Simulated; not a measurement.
Input file:

```yaml
crystal:
  periodic: [false, false, false]
  atoms:
    - {symbol: W, position_ang: [0.000000, 0.000000, 0.000000]}
    - {symbol: Si, position_ang: [0.000000, 0.000000, 5.797000]}
basis:
  gaussian: {orbitals: def2-SVP}
magnetization: {spin_polarized: true, initial_magnetization: 0}
hamiltonian: {xc: {name: PBE}}
output: {orbitals: {seedname: orbitals}}
```

```sh
$ dft run in.yaml --threads 1 --pin off --events-out ev --progress --plain --max-ram 8192MiB --backend cpu
```

Log:

```
503 factors; their error is unknown
mean field evaluation 1: about -9650.6828 eV, gradient 3.9e1 eV
mean field evaluation 2: about -9393.6908 eV, gradient 9.8e1 eV
mean field evaluation 4: about -9557.7434 eV, gradient 6.2e1 eV
mean field evaluation 8: about -9684.1302 eV, gradient 1.5e1 eV
mean field evaluation 16: about -9685.6694 eV, gradient 5.5e-1 eV
mean field evaluation 32: about -9688.3156 eV, gradient 1.1e-1 eV
mean field evaluation 64: about -9688.2932 eV, gradient 2.8e-2 eV
mean field evaluation 96: about -9682.6970 eV, gradient 9.9e0 eV
mean field evaluation 128: about -9688.2932 eV, gradient 3.4e-3 eV
mean field evaluation 160: about -9682.5164 eV, gradient 7.8e0 eV
...
mean field evaluation 1312: about -9688.2893 eV, gradient 1.5e-2 eV
mean field evaluation 1344: about -9688.0493 eV, gradient 2.7e-1 eV
mean field evaluation 1376: about -9680.8739 eV, gradient 1.6e1 eV
mean field evaluation 1408: about -9688.2684 eV, gradient 1.3e0 eV
mean field evaluation 1440: about -9688.2649 eV, gradient 1.0e0 eV
mean field evaluation 1472: about -9688.2876 eV, gradient 5.0e-1 eV
mean field evaluation 1504: about -9688.2932 eV, gradient 1.0e-2 eV
mean field evaluation 1536: about -9688.2932 eV, gradient 9.0e-5 eV
mean field evaluation 1568: about -9688.2921 eV, gradient 1.1e-2 eV
mean field evaluation 1600: about -9688.2932 eV, gradient 7.0e-4 eV
mean field -9688.29324721 eV, -356.0382098741 hartree, gradient 1.6e-6 eV, S^2 3.540000; 48 other end points of the search recorded, 0 dependent functions left out
reference -9688.29328438 eV, -356.0382112398 hartree; 14, 14 occupied and 36, 36 virtual orbitals, 503 factors
Total energy: -9688.29328438 eV, -356.0382112398 hartree
```

Ran on 1 thread of AMD EPYC 7R13, shared host: 6.3 min wall, 0.16 GiB peak host memory.
